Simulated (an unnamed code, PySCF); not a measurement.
System: C₄H₉, net charge 0, doublet state. It need not be the lowest isomer of its formula. 
Geometry from a B3LYP-D3(BJ)/def2-TZVP (unnamed code) optimisation:
```xyz
13

C      0.6387     1.8934     0.0020
C      0.7076     0.4108    -0.0009
C     -0.6787    -0.2722     0.0001
C     -0.5782    -1.7946    -0.0010
H     -1.5667    -2.2577     0.0002
H      0.5111     2.4413     0.9261
H      0.5660     2.4496    -0.9230
H     -0.0403    -2.1538     0.8796
H     -0.0430    -2.1527    -0.8837
H      1.2583     0.0602    -0.8800
H      1.2586     0.0572     0.8775
H     -1.2414     0.0662    -0.8742
H     -1.2393     0.0649     0.8764
```
Charge 0, spin multiplicity 2.


Wanted: enthalpy of formation at 298 K (from the atomisation energy, B3LYP-D3(BJ)/def2-TZVP harmonic zero-point and thermal terms from the unnamed code, and the atoms' enthalpies of formation in the G2/97 table; no spin-orbit terms, and no core term in the frozen-core levels), in kJ/mol. Cores are frozen in the correlated levels unless marked. UHF or UKS for open shells. Spin-orbit coupling is left out. Non-relativistic.

```json
[
 {"level": "HF/STO-3G", "program": "unnamed code", "enthalpy of formation at 298 K (kJ/mol)": "271.2"},
 {"level": "RI-HF/cc-pVTZ", "program": "unnamed code", "enthalpy of formation at 298 K (kJ/mol)": "1243.0"},
 {"level": "PBE0/6-31G*", "program": "unnamed code", "enthalpy of formation at 298 K (kJ/mol)": "44.9"},
 {"level": "M06-2X/def2-TZVPD", "program": "PySCF", "enthalpy of formation at 298 K (kJ/mol)": "96.1"},
 {"level": "RI-MP2/cc-pVTZ", "program": "unnamed code", "enthalpy of formation at 298 K (kJ/mol)": "164.3"},
 {"level": "CCSD/cc-pVDZ", "program": "unnamed code", "enthalpy of formation at 298 K (kJ/mol)": "443.0"}
]
```
